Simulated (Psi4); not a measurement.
# wB97X-V/cc-pVDZ run of C4H6 (2-butyne)

What is the energy change on altering one bond length of C4H6 (2-butyne) at wB97X-V/cc-pVDZ? 

The calculation is run with Psi4 1.11.

2 further runs of the same task are left out: 1 that didn't finish, 1 set aside as unsound or not needed.

## (1) Starting point

C4H6 has 10 atoms, charge 0, and is taken as a singlet. SMILES: `CC#CC`. The coordinates come from a PBE0-D4/def2-TZVP relaxation.

Bond lengths: C1–C2 1.451 Å, C2–C3 1.202 Å, C3–C4 1.451 Å, C1–H5 1.093 Å, C1–H6 1.093 Å, C1–H7 1.093 Å, C4–H8 1.093 Å, C4–H9 1.093 Å, C4–H10 1.093 Å. Some angles: C1–C2–C3 180.0°, C2–C3–C4 180.0°, C2–C1–H5 111.1°, C2–C1–H6 111.1°, C2–C1–H7 111.1°, C3–C4–H8 111.1°, C3–C4–H9 111.1°, C3–C4–H10 111.1°, H5–C1–H6 107.8°, H5–C1–H7 107.8°.

## (2) A single-point energy at wB97X-V/cc-pVDZ

Input file job.in:

```
memory 1600 MB

molecule {
  0 1
  C     -0.988400     1.211300    -1.318100
  C     -0.283900     0.351000    -0.385600
  C      0.299800    -0.361500     0.386500
  C      1.005100    -1.221500     1.318700
  H     -1.555600     0.623200    -2.044200
  H     -1.691300     1.865400    -0.795800
  H     -0.291300     1.844700    -1.872600
  H      2.083000    -1.195200     1.139600
  H      0.830200    -0.909200     2.351500
  H      0.675500    -2.259300     1.223000
  symmetry c1
}

set basis cc-pVDZ
set puream true
set e_convergence 1e-09
set d_convergence 1e-08
set scf_type pk
set dft_radial_points 99
set dft_spherical_points 590

E, wfn = energy('wb97x-v', return_wfn=True)
```

Run with:

```sh
$ psi4 job.in job.out -n 1
```

job.out:

```text
[...]
  Running in c1 symmetry.
[...]
  Nuclear repulsion =  100.368215738223157
[...]
  Multiplicity = 1
[...]
  Nalpha       = 15
  Nbeta        = 15
[...]
    Number of basis functions: 86
[...]
   @RKS iter   1:  -155.78168001989926   -7.06844e-01   5.76511e-03 ADIIS/DIIS
[...]
   @RKS iter  10:  -155.93287458791335   -1.88152e-11   3.50291e-09 DIIS
[...]
    Orbital Energies [Eh]
    ---------------------
    Doubly Occupied:
       1A    -10.295390     2A    -10.295373     3A    -10.265569
       4A    -10.263157     5A     -0.915098     6A     -0.873815
       7A     -0.789548     8A     -0.587766     9A     -0.539146
      10A     -0.539128    11A     -0.537248    12A     -0.522526
      13A     -0.522505    14A     -0.343466    15A     -0.343462
[...]
  @RKS Final Energy:  -155.93287458791335
   => Energetics <=
    Nuclear Repulsion Energy =            100.3682157382231566
    One-Electron Energy =                -406.5877864624346785
    Two-Electron Energy =                 166.4442537174769541
    DFT Exchange-Correlation Energy =     -16.2769874018027707
    Empirical Dispersion Energy =           0.0000000000000000
    VV10 Nonlocal Energy =                  0.1194298206240058
    Total Energy =                       -155.9328745879133464
[...]
 Multipole Moments:
 ------------------------------------------------------------------------------------
     Multipole            Electronic (a.u.)      Nuclear  (a.u.)        Total (a.u.)
 ------------------------------------------------------------------------------------
 L = 1.  Multiply by 2.5417464519 to convert [e a0] to [Debye]
 Dipole X            :         -0.0010276            0.0013321            0.0003046
 Dipole Y            :         -0.0004134            0.0005412            0.0001278
 Dipole Z            :          0.0005019           -0.0006244           -0.0001225
 Magnitude           :                                                    0.0003523
[...]
```

It took 1.9 min on 1 thread of Intel Xeon 6975P-C (Granite Rapids), shared host; peak memory 0.98 GiB.

## (3) The distorted shape at the same level

Input file calc.inp:

```
memory 1.6 GB

molecule {
  0 1
  C     -3.46533441     4.23984811    -4.60539296
  C     -0.53649325     0.66329387    -0.72867839
  C      0.56653989    -0.68313599     0.73037915
  C      1.89936373    -2.30830046     2.49198184
  H     -4.53718707     3.12850018    -5.97752310
  H     -4.79362291     5.47591797    -3.61838900
  H     -2.14800633     5.43680064    -5.65324609
  H      3.93629952    -2.25860066     2.15353189
  H      1.56885063    -1.71813899     4.44369098
  H      1.27651000    -4.26945823     2.31113505
  units bohr
  symmetry c1
  no_reorient
  no_com
}

set {
  basis cc-pVDZ
  puream true
  e_convergence 1e-09
  d_convergence 1e-08
  scf_type pk
  dft_radial_points 99
  dft_spherical_points 590
}

e_tot, wfn = energy("wb97x-v", return_wfn=True)
print_variables()
```

Run with:

```sh
$ psi4 -i calc.inp -o calc.out -n 1
```

calc.out:

```text
[...]
  Running in c1 symmetry.
[...]
  Nuclear repulsion =   84.645854104656976
[...]
  Multiplicity = 1
[...]
  Nalpha       = 15
  Nbeta        = 15
[...]
    Number of basis functions: 86
[...]
   @RKS iter   1:  -155.48611696085877   -1.12630e+00   5.95073e-03 DIIS/ADIIS
[...]
   @RKS iter  12:  -155.67416411544323   -2.75691e-12   3.75929e-09 DIIS
[...]
    Orbital Energies [Eh]
    ---------------------
    Doubly Occupied:
       1A    -10.401125     2A    -10.282958     3A    -10.268757
       4A    -10.246514     5A     -0.885038     6A     -0.865391
       7A     -0.791260     8A     -0.564396     9A     -0.564374
      10A     -0.554219    11A     -0.518100    12A     -0.518076
      13A     -0.359745    14A     -0.333258    15A     -0.333256
[...]
  @RKS Final Energy:  -155.67416411544323
   => Energetics <=
    Nuclear Repulsion Energy =             84.6458541046569763
    One-Electron Energy =                -375.0305687454385861
    Two-Electron Energy =                 150.6851281601029200
    DFT Exchange-Correlation Energy =     -16.0960641308132466
    Empirical Dispersion Energy =           0.0000000000000000
    VV10 Nonlocal Energy =                  0.1214864960487446
    Total Energy =                       -155.6741641154432330
[...]
 Multipole Moments:
 ------------------------------------------------------------------------------------
     Multipole            Electronic (a.u.)      Nuclear  (a.u.)        Total (a.u.)
 ------------------------------------------------------------------------------------
 L = 1.  Multiply by 2.5417464519 to convert [e a0] to [Debye]
 Dipole X            :         13.2272876          -13.9127004           -0.6854128
 Dipole Y            :        -16.4278258           17.2652541            0.8374283
 Dipole Z            :         18.1033067          -19.0110624           -0.9077557
 Magnitude           :                                                    1.4124792
[...]
```

It took 2.2 min on 1 thread of Intel Xeon 6975P-C (Granite Rapids), shared host; peak memory 0.93 GiB.

## (4) Results

At wB97X-V/cc-pVDZ:

```
                                                         quantity          value
                                        first shape: total energy  -155.93287 Eh
                                       first shape: dipole moment         0.00 D
                                         first shape: HOMO energy       -9.35 eV
                                         first shape: LUMO energy        4.19 eV
                                       first shape: HOMO–LUMO gap       13.54 eV
                                    distorted shape: total energy  -155.67416 Eh
                                   distorted shape: dipole moment         3.59 D
                                     distorted shape: HOMO energy       -9.07 eV
                                     distorted shape: LUMO energy       -2.82 eV
                                   distorted shape: HOMO–LUMO gap        6.25 eV
energy change with the C1–C2 bond stretched from 1.451 to 3.193 Å       7.040 eV
```

**Reading.** With the C1–C2 bond stretched from 1.451 to 3.193 Å the energy rises by 7.04 eV (162 kcal/mol). The first shape isn't relaxed at this level, so the change isn't measured from a minimum. A restricted reference can't describe the breaking bond well at this length.
